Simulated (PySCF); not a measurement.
A run for PySCF: R-MP2/6-31G* on N2, a point of a bond scan (R = 1.200 Å).

```python
from pyscf import gto, scf, dft, mp
from pyscf.data.elements import chemcore

mol = gto.M(
    atom='''
    N    -0.00000000   -0.00000000   -0.54544860
    N     0.00000000    0.00000000    0.65453832
    ''',
    basis='6-31g*',
    cart=True,
    charge=0, spin=0, verbose=3, max_memory=1800)
mf = scf.RHF(mol)
mf.conv_tol = 1e-8
mf.max_cycle = 100
mf.kernel()
if not mf.converged:
    mf = mf.newton().run(mf.mo_coeff, mf.mo_occ)
pt = mp.MP2(mf, frozen=chemcore(mol)).run()
```

The log:

```
converged SCF energy = -108.903067121952
E(RMP2) = -109.246411021514  E_corr = -0.343343899561327
E(SCS-RMP2) = -109.234570925812  E_corr = -0.331503803859631
```

The run converged.

Cost: very roughly 0.5 core-seconds.
